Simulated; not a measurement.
Program: an electronic-structure code.

input.yaml

```yaml
crystal:
  periodic: [false, false, false]
  atoms:
    - { symbol: Al, position_ang: [-0.051554, -0.055493, -0.729435] }
    - { symbol: H, position_ang: [0.119192, 0.789486, -2.065139] }
    - { symbol: O, position_ang: [-0.505465, -1.695139, -0.850408] }
    - { symbol: H, position_ang: [-0.672896, -2.175809, -1.661758] }
    - { symbol: C, position_ang: [0.229738, 0.664273, 1.050324] }
    - { symbol: H, position_ang: [1.271037, 0.999502, 1.187371] }
    - { symbol: H, position_ang: [0.01134, -0.075628, 1.834308] }
    - { symbol: H, position_ang: [-0.40149, 1.548807, 1.234637] }
basis:
  gaussian: { orbitals: def2-SVP }
hamiltonian:
  xc: r2scanh
  dispersion: d4
neb:
  order_check: false
  images: 8
  f_tol: 0.05
  max_iterations: 8
  climbing: false
  final_atoms:
    - { symbol: Al, position_ang: [-0.27695485, -1.00264051, 0.05522241] }
    - { symbol: H, position_ang: [0.01438498, 0.39731533, -2.02728255] }
    - { symbol: O, position_ang: [-0.68614483, -2.38825009, -0.64615593] }
    - { symbol: H, position_ang: [-0.18918676, -0.33257418, -2.1368074] }
    - { symbol: C, position_ang: [0.20951473, 0.58883553, 1.03969344] }
    - { symbol: H, position_ang: [1.23647869, 0.90007682, 0.79419805] }
    - { symbol: H, position_ang: [0.157884, 0.41426543, 2.12452977] }
    - { symbol: H, position_ang: [-0.46607397, 1.42297067, 0.79650221] }
  initial_path: idpp
  optimiser: quickmin
```

Run as:

```bash
$ dft run input.yaml --threads 2 --pin off --max-ram 3072MiB --backend cpu --events-out ev --progress --plain --runs-dir out
```

Question: Does this input run?

Answer: The program refused the input.

```
Error: YAML parse error: error: line 33 column 14: unknown variant `quickmin`, expected one of quadratic_models, fire, lbfgs
  --> <input>:33:14
   |
31 |     - { symbol: H, position_ang: [-0.46607397, 1.42297067, 0.79650221] }
32 |   initial_path: idpp
33 |   optimiser: quickmin
   |              ^ unknown variant `quickmin`, expected one of quadratic_models, fire, lbfgs
```

The r2SCANh-D4/def2-SVP path search behind this (8 atoms in its input) lasted 0.02 s of wall time on 2 threads of Intel Xeon Platinum 8581C (Emerald Rapids). The host was shared, and the program was a development build.
